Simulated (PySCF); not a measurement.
**Assignment exercise: C5H11N**

Bonds (- single, = double, # triple, : aromatic): C1-C2, C2=C3, C3-C4, C4-N5, N5-C6. C1 carries H7, H8, H9; C2 carries H10; C3 carries H11; C4 carries H12, H13; N5 carries H14; C6 carries H15, H16, H17. Stereochemistry as in C/C=C/CNC.

Level of theory: geometry from GFN2-xTB, NMR shieldings at PBE0/pcSseg-1/GIAO, in PySCF 2.14.0 with density-fitted response routines (relativity neglected, one averaged value for each set of equivalent atoms, gas phase, single conformer).

Referencing at the same level of theory: ¹³C (186.93 ppm), ¹H (31.72 ppm) against TMS.

Task: Assign these signals to the numbered atoms. ¹³C{¹H} NMR (computed): δ 136.6 (CH), 134.9 (CH), 58.5 (CH2), 37.3 (CH3), 22.2 (CH3).

Result: 
| δ (ppm) | atoms | environment | reason |
| --- | --- | --- | --- |
| 136.6 | C3 | alkene CH | an sp2 carbon of a C=C bond |
| 134.9 | C2 | alkene CH | – |
| 58.5 | C4 | allylic sp3 CH2 bonded to N | the inductive effect lowers its shielding |
| 37.3 | C6 | methyl carbon bonded to N | deshielded by the electronegative neighbour |
| 22.2 | C1 | allylic methyl carbon | saturated and bonded to C and H only |

C3 and C2 lie closer than the usual error of such a calculation, so a measured spectrum could show them in the other order.

Task: Assign these signals to the numbered atoms. ¹H NMR (500 MHz, computed): δ 6.43 (m, 1H), 5.78 (m, 1H), 3.23 (d, 2H), 2.66 (s, 3H), 1.83 (d, 3H), -0.25 (br s, 1H).

Result: 
| δ (ppm) | atoms | environment | reason |
| --- | --- | --- | --- |
| 6.43 | H11 | hydrogen on an alkene CH | a vinylic proton, deshielded by the sp2 carbon and the C=C anisotropy |
| 5.78 | H10 | hydrogen on an alkene CH | – |
| 3.23 | H12/H13 | hydrogen on an allylic sp3 CH2 bonded to N | its carbon carries N, which withdraws density |
| 2.66 | H15/H16/H17 | hydrogen on a methyl carbon bonded to N | its carbon carries N, hence the downfield position |
| 1.83 | H7/H8/H9 | hydrogen on an allylic methyl carbon | allylic position |
| -0.25 | H14 | hydrogen on an amine nitrogen | exchangeable; this is the value without hydrogen bonding to other molecules |

Exchangeable OH/NH protons stand at their gas-phase positions; hydrogen bonding in a real sample shifts them, mostly to higher δ. Shifts are as computed. Against solution values, carbons near 30 ppm lie about +3 ppm off and those near 130 ppm about +5 ppm. Of 1211 compounds with measured shifts, 218 miss one by over three times the rms of a fit or turn the order of signals round; such compounds aren't used in these exercises. No couplings were computed; multiplicities are counted from neighbouring protons, with m where these are inequivalent, close in shift, in a saturated or five-membered ring or joined by F or P, and br s for small geminal =CH2 splittings.

The PBE0/pcSseg-1 NMR shielding run behind this (17 atoms in its input) took 15 s on one thread (processor not recorded).
